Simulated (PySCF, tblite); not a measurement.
# H₉O₅−, an ion with solvent molecules: NMR shifts, interaction energy, spin-spin couplings and core binding energies, part 2 of 4

tblite 0.8.0 and PySCF 2.14.0. Atoms count from 0, parts from 1. Earlier steps stand in the parts before.

## 5. Interaction energy: wB97M-D3(BJ)/def2-SVPD

The job: settings as JSON, then the geometry in Å.

```
{"job": {"kind": "inter", "xc": "wB97M-D3(BJ)", "basis": "def2-SVPD", "pairs": false}, "charge": -1, "multiplicity": 1, "parts": [{"atoms": "0-1", "charge": -1, "multiplicity": 1}, {"atoms": "2-4", "charge": 0, "multiplicity": 1}, {"atoms": "5-7", "charge": 0, "multiplicity": 1}, {"atoms": "8-10", "charge": 0, "multiplicity": 1}, {"atoms": "11-13", "charge": 0, "multiplicity": 1}]}
O      0.456078     0.271670    -0.529419
H     -0.446176     0.262557    -0.856665
O      0.986719    -1.629707     1.117660
H      1.695738    -1.225158     1.622555
H      0.715319    -0.894145     0.459499
O      2.066815    -0.420444    -2.394296
H      1.396283    -0.120678    -1.676925
H      2.817758     0.161744    -2.263968
O      0.651444     2.129216     1.306295
H      0.338332     1.629659     2.063264
H      0.588859     1.460540     0.551539
O      2.528369    -2.874421    -0.992875
H      2.436909    -2.104368    -1.584905
H      1.989647    -2.607984    -0.226451
```

Level: wB97M-D3(BJ)/def2-SVPD interaction energy, counterpoise and uncorrected, gas phase.

The log of the run:

```text
part 1, own basis, geometry of the cluster
coarse grid: 7656 points
cycle   1  E = -75.5643705678  dE = -9.469e-02  |g| = 9.175e-01  |ddm| = 1.072e+00
cycle   2  E = -75.1434118587  dE =  4.210e-01  |g| = 1.693e+00  |ddm| = 1.677e+00
cycle   3  E = -75.7625627720  dE = -6.192e-01  |g| = 3.625e-02  |ddm| = 1.092e+00
cycle   4  E = -75.7629326627  dE = -3.699e-04  |g| = 1.217e-02  |ddm| = 7.036e-02
cycle   5  E = -75.7629621465  dE = -2.948e-05  |g| = 4.189e-03  |ddm| = 2.214e-02
cycle   6  E = -75.7629667842  dE = -4.638e-06  |g| = 5.101e-04  |ddm| = 1.088e-02
final grid: 16584 points
cycle   7  E = -75.7629527096  dE = -1.241e-07  |g| = 5.365e-04  |ddm| = 1.711e-03
cycle   8  E = -75.7629526780  dE =  3.166e-08  |g| = 7.701e-04  |ddm| = 1.003e-03
cycle   9  E = -75.7629527900  dE = -1.121e-07  |g| = 4.661e-05  |ddm| = 4.125e-04
cycle  10  E = -75.7629527933  dE = -3.226e-09  |g| = 2.086e-06  |ddm| = 3.429e-04
cycle  11  E = -75.7629527933  dE = -1.975e-12  |g| = 5.206e-07  |ddm| = 4.561e-06
converged SCF energy = -75.7629527933

part 2, own basis, geometry of the cluster
coarse grid: 10128 points
cycle   1  E = -76.3271894607  dE = -1.283e-01  |g| = 5.373e-01  |ddm| = 1.318e+00
cycle   2  E = -76.3229351697  dE =  4.254e-03  |g| = 5.941e-01  |ddm| = 6.263e-01
cycle   3  E = -76.3863553856  dE = -6.342e-02  |g| = 2.740e-02  |ddm| = 3.146e-01
cycle   4  E = -76.3864955043  dE = -1.401e-04  |g| = 4.838e-03  |ddm| = 1.983e-02
cycle   5  E = -76.3865034764  dE = -7.972e-06  |g| = 7.204e-04  |ddm| = 8.111e-03
final grid: 21952 points
cycle   6  E = -76.3864823949  dE = -1.464e-07  |g| = 5.346e-04  |ddm| = 1.290e-03
cycle   7  E = -76.3864823962  dE = -1.301e-09  |g| = 5.988e-04  |ddm| = 7.791e-04
cycle   8  E = -76.3864824591  dE = -6.288e-08  |g| = 2.770e-05  |ddm| = 3.048e-04
cycle   9  E = -76.3864824597  dE = -6.335e-10  |g| = 2.894e-06  |ddm| = 1.050e-04
converged SCF energy = -76.3864824597

part 3, own basis, geometry of the cluster
coarse grid: 10128 points
cycle   1  E = -76.3268813441  dE = -1.301e-01  |g| = 5.373e-01  |ddm| = 1.317e+00
cycle   2  E = -76.3224814399  dE =  4.400e-03  |g| = 5.947e-01  |ddm| = 6.262e-01
cycle   3  E = -76.3860482515  dE = -6.357e-02  |g| = 2.733e-02  |ddm| = 3.147e-01
cycle   4  E = -76.3861880946  dE = -1.398e-04  |g| = 4.844e-03  |ddm| = 1.990e-02
cycle   5  E = -76.3861960857  dE = -7.991e-06  |g| = 7.244e-04  |ddm| = 8.133e-03
final grid: 21952 points
cycle   6  E = -76.3861838997  dE = -1.483e-07  |g| = 5.394e-04  |ddm| = 1.361e-03
cycle   7  E = -76.3861839009  dE = -1.218e-09  |g| = 6.052e-04  |ddm| = 7.954e-04
cycle   8  E = -76.3861839651  dE = -6.423e-08  |g| = 2.819e-05  |ddm| = 3.074e-04
cycle   9  E = -76.3861839658  dE = -6.469e-10  |g| = 2.799e-06  |ddm| = 1.064e-04
converged SCF energy = -76.3861839658

part 4, own basis, geometry of the cluster
coarse grid: 10128 points
cycle   1  E = -76.3286089078  dE = -1.190e-01  |g| = 5.371e-01  |ddm| = 1.326e+00
cycle   2  E = -76.3252154169  dE =  3.393e-03  |g| = 5.896e-01  |ddm| = 6.239e-01
cycle   3  E = -76.3874875401  dE = -6.227e-02  |g| = 2.736e-02  |ddm| = 3.127e-01
cycle   4  E = -76.3876270174  dE = -1.395e-04  |g| = 4.786e-03  |ddm| = 1.968e-02
cycle   5  E = -76.3876348835  dE = -7.866e-06  |g| = 7.116e-04  |ddm| = 8.063e-03
final grid: 21952 points
cycle   6  E = -76.3876396695  dE = -1.439e-07  |g| = 5.521e-04  |ddm| = 1.331e-03
cycle   7  E = -76.3876396707  dE = -1.175e-09  |g| = 6.154e-04  |ddm| = 7.996e-04
cycle   8  E = -76.3876397369  dE = -6.626e-08  |g| = 2.762e-05  |ddm| = 3.139e-04
cycle   9  E = -76.3876397376  dE = -6.349e-10  |g| = 2.935e-06  |ddm| = 1.066e-04
converged SCF energy = -76.3876397376

part 5, own basis, geometry of the cluster
coarse grid: 10128 points
cycle   1  E = -76.3306185225  dE = -1.048e-01  |g| = 5.370e-01  |ddm| = 1.336e+00
cycle   2  E = -76.3284510929  dE =  2.167e-03  |g| = 5.833e-01  |ddm| = 6.209e-01
cycle   3  E = -76.3891399451  dE = -6.069e-02  |g| = 2.734e-02  |ddm| = 3.103e-01
cycle   4  E = -76.3892787206  dE = -1.388e-04  |g| = 4.719e-03  |ddm| = 1.944e-02
cycle   5  E = -76.3892864612  dE = -7.741e-06  |g| = 6.997e-04  |ddm| = 7.983e-03
final grid: 21952 points
cycle   6  E = -76.3892686053  dE = -1.431e-07  |g| = 5.324e-04  |ddm| = 1.297e-03
cycle   7  E = -76.3892686086  dE = -3.270e-09  |g| = 5.861e-04  |ddm| = 7.717e-04
cycle   8  E = -76.3892686686  dE = -5.999e-08  |g| = 2.738e-05  |ddm| = 3.006e-04
cycle   9  E = -76.3892686693  dE = -6.682e-10  |g| = 3.011e-06  |ddm| = 1.092e-04
converged SCF energy = -76.3892686693

part 1, own basis, relaxed alone
coarse grid: 7656 points
cycle   1  E = -75.5642273146  dE = -9.777e-02  |g| = 9.175e-01  |ddm| = 1.069e+00
cycle   2  E = -75.1410706891  dE =  4.232e-01  |g| = 1.695e+00  |ddm| = 1.676e+00
cycle   3  E = -75.7625830630  dE = -6.215e-01  |g| = 3.619e-02  |ddm| = 1.091e+00
cycle   4  E = -75.7629506005  dE = -3.675e-04  |g| = 1.216e-02  |ddm| = 7.035e-02
cycle   5  E = -75.7629797763  dE = -2.918e-05  |g| = 4.181e-03  |ddm| = 2.205e-02
cycle   6  E = -75.7629843295  dE = -4.553e-06  |g| = 5.069e-04  |ddm| = 1.080e-02
final grid: 16584 points
cycle   7  E = -75.7629735785  dE = -1.157e-07  |g| = 5.443e-04  |ddm| = 1.698e-03
cycle   8  E = -75.7629735431  dE =  3.536e-08  |g| = 7.841e-04  |ddm| = 1.005e-03
cycle   9  E = -75.7629736593  dE = -1.162e-07  |g| = 4.545e-05  |ddm| = 4.193e-04
cycle  10  E = -75.7629736624  dE = -3.075e-09  |g| = 2.035e-06  |ddm| = 3.381e-04
cycle  11  E = -75.7629736624  dE = -2.004e-12  |g| = 5.073e-07  |ddm| = 5.058e-06
converged SCF energy = -75.7629736624

part 2, own basis, relaxed alone
coarse grid: 10128 points
cycle   1  E = -76.3318980271  dE = -8.606e-02  |g| = 5.364e-01  |ddm| = 1.352e+00
cycle   2  E = -76.3312812441  dE =  6.168e-04  |g| = 5.737e-01  |ddm| = 6.126e-01
cycle   3  E = -76.3895764023  dE = -5.830e-02  |g| = 2.656e-02  |ddm| = 3.046e-01
cycle   4  E = -76.3897102354  dE = -1.338e-04  |g| = 4.623e-03  |ddm| = 1.954e-02
cycle   5  E = -76.3897178741  dE = -7.639e-06  |g| = 7.115e-04  |ddm| = 7.993e-03
final grid: 21952 points
cycle   6  E = -76.3897291694  dE = -1.462e-07  |g| = 5.381e-04  |ddm| = 1.383e-03
cycle   7  E = -76.3897291745  dE = -5.138e-09  |g| = 5.864e-04  |ddm| = 7.948e-04
cycle   8  E = -76.3897292341  dE = -5.956e-08  |g| = 2.793e-05  |ddm| = 2.992e-04
cycle   9  E = -76.3897292348  dE = -6.743e-10  |g| = 2.847e-06  |ddm| = 1.149e-04
converged SCF energy = -76.3897292348

part 3, own basis, relaxed alone: E = -76.3897292348 (as before)

part 4, own basis, relaxed alone: E = -76.3897292348 (as before)

part 5, own basis, relaxed alone: E = -76.3897292348 (as before)

cluster
final grid: 104392 points
cycle   1  E = -381.4429864970  dE = -1.010e-01  |g| = 1.714e-01  |ddm| = 1.441e+00
cycle   2  E = -381.4484296292  dE = -5.443e-03  |g| = 1.723e-01  |ddm| = 4.447e-01
cycle   3  E = -381.4537041642  dE = -5.275e-03  |g| = 2.497e-02  |ddm| = 1.195e-01
cycle   4  E = -381.4540325425  dE = -3.284e-04  |g| = 1.459e-02  |ddm| = 8.800e-02
cycle   5  E = -381.4540798415  dE = -4.730e-05  |g| = 4.376e-03  |ddm| = 2.396e-02
cycle   6  E = -381.4540848158  dE = -4.974e-06  |g| = 6.234e-04  |ddm| = 7.770e-03
cycle   7  E = -381.4540850429  dE = -2.271e-07  |g| = 3.632e-04  |ddm| = 3.221e-03
cycle   8  E = -381.4540850711  dE = -2.824e-08  |g| = 6.607e-05  |ddm| = 4.882e-04
cycle   9  E = -381.4540850731  dE = -1.966e-09  |g| = 1.471e-05  |ddm| = 2.060e-04
cycle  10  E = -381.4540850732  dE = -1.342e-10  |g| = 7.385e-06  |ddm| = 4.998e-05
converged SCF energy = -381.4540850732

part 1 in the basis of the cluster
final grid: 104392 points
cycle   1  E = -75.7642775116  dE = -1.320e-03  |g| = 8.133e-03  |ddm| = 5.837e-01
cycle   2  E = -75.7643381133  dE = -6.060e-05  |g| = 4.139e-03  |ddm| = 1.133e-01
cycle   3  E = -75.7643442888  dE = -6.176e-06  |g| = 4.040e-03  |ddm| = 3.037e-02
cycle   4  E = -75.7643487713  dE = -4.483e-06  |g| = 2.705e-04  |ddm| = 1.729e-02
cycle   5  E = -75.7643489442  dE = -1.729e-07  |g| = 5.730e-05  |ddm| = 5.705e-03
cycle   6  E = -75.7643489503  dE = -6.056e-09  |g| = 1.688e-05  |ddm| = 6.938e-04
cycle   7  E = -75.7643489508  dE = -5.332e-10  |g| = 5.772e-06  |ddm| = 1.761e-04
converged SCF energy = -75.7643489508

part 2 in the basis of the cluster
final grid: 104392 points
cycle   1  E = -76.3873877563  dE = -9.085e-04  |g| = 5.568e-03  |ddm| = 5.701e-01
cycle   2  E = -76.3874007562  dE = -1.300e-05  |g| = 8.430e-04  |ddm| = 8.146e-02
cycle   3  E = -76.3874011966  dE = -4.405e-07  |g| = 8.817e-05  |ddm| = 1.521e-02
cycle   4  E = -76.3874012026  dE = -5.976e-09  |g| = 4.641e-05  |ddm| = 8.799e-04
cycle   5  E = -76.3874012031  dE = -4.795e-10  |g| = 1.675e-05  |ddm| = 6.502e-05
converged SCF energy = -76.3874012031

part 3 in the basis of the cluster
final grid: 104392 points
cycle   1  E = -76.3871277295  dE = -9.475e-04  |g| = 5.718e-03  |ddm| = 5.919e-01
cycle   2  E = -76.3871414148  dE = -1.369e-05  |g| = 8.711e-04  |ddm| = 8.433e-02
cycle   3  E = -76.3871418825  dE = -4.677e-07  |g| = 8.912e-05  |ddm| = 1.582e-02
cycle   4  E = -76.3871418887  dE = -6.236e-09  |g| = 5.665e-05  |ddm| = 8.915e-04
cycle   5  E = -76.3871418894  dE = -6.940e-10  |g| = 1.577e-05  |ddm| = 9.164e-05
converged SCF energy = -76.3871418894

part 4 in the basis of the cluster
final grid: 104392 points
cycle   1  E = -76.3881511843  dE = -5.144e-04  |g| = 3.902e-03  |ddm| = 5.011e-01
cycle   2  E = -76.3881576774  dE = -6.493e-06  |g| = 5.902e-04  |ddm| = 7.054e-02
cycle   3  E = -76.3881578929  dE = -2.155e-07  |g| = 1.290e-04  |ddm| = 1.238e-02
cycle   4  E = -76.3881578962  dE = -3.264e-09  |g| = 8.926e-05  |ddm| = 5.241e-04
cycle   5  E = -76.3881578979  dE = -1.678e-09  |g| = 5.126e-06  |ddm| = 1.835e-04
cycle   6  E = -76.3881578979  dE = -2.113e-11  |g| = 1.166e-06  |ddm| = 2.832e-05
converged SCF energy = -76.3881578979

part 5 in the basis of the cluster
final grid: 104392 points
cycle   1  E = -76.3897608597  dE = -4.942e-04  |g| = 3.258e-03  |ddm| = 4.172e-01
cycle   2  E = -76.3897653233  dE = -4.464e-06  |g| = 4.577e-04  |ddm| = 4.494e-02
cycle   3  E = -76.3897654634  dE = -1.402e-07  |g| = 1.245e-04  |ddm| = 6.593e-03
cycle   4  E = -76.3897654667  dE = -3.248e-09  |g| = 7.541e-05  |ddm| = 3.809e-04
cycle   5  E = -76.3897654680  dE = -1.311e-09  |g| = 4.423e-06  |ddm| = 1.803e-04
cycle   6  E = -76.3897654680  dE = -1.538e-11  |g| = 8.124e-07  |ddm| = 2.789e-05
converged SCF energy = -76.3897654680

Interaction energy (kcal/mol)
  counterpoise      -90.768
  uncorrected       -93.464
  dispersion part    -4.630
  deformation         5.875
  binding           -84.893

Decomposition of the uncorrected value (kcal/mol)
  electrostatic    -144.234
  Pauli             125.723
  orbital           -70.322
  dispersion         -4.630

Charge of each part in the cluster: -0.860 -0.028 -0.023 -0.033 -0.057
```

Wall time 45 s (1 thread of AMD EPYC 9R45, shared host); peak memory 0.79 GiB.

Contacts at this geometry (a selection, picked against the atoms' radii; other short pairs can be missing):

| atoms | distance (Å) | kind (by distance and angle) | angle (°) |
| --- | --- | --- | --- |
| H6···O0 | 1.53 | hydrogen bond | 176 |
| H4···O0 | 1.55 | hydrogen bond | 174 |
| H10···O0 | 1.61 | hydrogen bond | 174 |
| H12···O5 | 1.91 | hydrogen bond | 167 |
| H13···O2 | 1.94 | hydrogen bond | 166 |

The decomposition goes in steps from the parts' own densities: electrostatics between them unchanged, then the rise on making their orbitals orthogonal (called Pauli here; it holds the exchange-correlation between the parts too, so it can be small or negative at long range), then orbital relaxation, then the dispersion term. Charges of the parts share the cluster's density out in proportion to the parts' own densities.

The SCF energies in the log hold no dispersion term; the tabulated energies do.

The parts:

| part | SMILES | deformation (kcal/mol) | HOMO alone (eV) | charge in the cluster (e) |
| --- | --- | --- | --- | --- |
| 1 | [OH-] | 0.01 | -1.76 | -0.860 |
| 2 | O | 2.04 | -11.81 | -0.028 |
| 3 | O | 2.22 | -11.81 | -0.023 |
| 4 | O | 1.31 | -11.81 | -0.033 |
| 5 | O | 0.29 | -11.81 | -0.057 |

0.75 electrons are displaced on forming the cluster; the change lies nearest to 4 H atoms about 9 % each; 4 O atoms about 9 % each; O0 8 %.

(Continued in part 3 of 4.)
